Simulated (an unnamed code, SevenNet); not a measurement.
# How the lattice constant a of 1T (CdI2-type) TaS2 (undistorted form, which takes a superstructure on cooling) moves with the method

No measured value is used here.

| level (code) | value (Å) |
|---|---|
| SevenNet-l3i5 | 3.376 |
| LDA (unnamed code) | 3.293 |
| PBE (unnamed code) | 3.378 |
| PBE-D4 (unnamed code) | 3.342 |
| PBE0 (unnamed code) | [?] |

Fill in the missing entries.


- PBE0 (unnamed code), value (Å): 3.355

Density-functional levels without +SOC have no spin–orbit coupling. SevenNet-l3i5: it is trained on PBE and PBE+U data, and its cell is close to PBE's, with layers about as far apart. LDA: LDA has no dispersion term either, though it tends to give short spacings of layers, chains or molecules. PBE: for a layered or molecular solid the relaxed cell lies over 5 % above the published volume, where the minimum can be shallow. PBE, PBE0: the cell comes from a level without a dispersion term, which matters for the spacing of layers, chains or molecules. Cutoffs and k meshes differ between the levels. The unnamed code's density-functional and Hartree–Fock values are scalar-relativistic unless marked +SOC, with PAW data made under PBE.

Machine-learned potentials (SevenNet-l3i5) are trained on DFT data: a solid inside that data is no test of them.
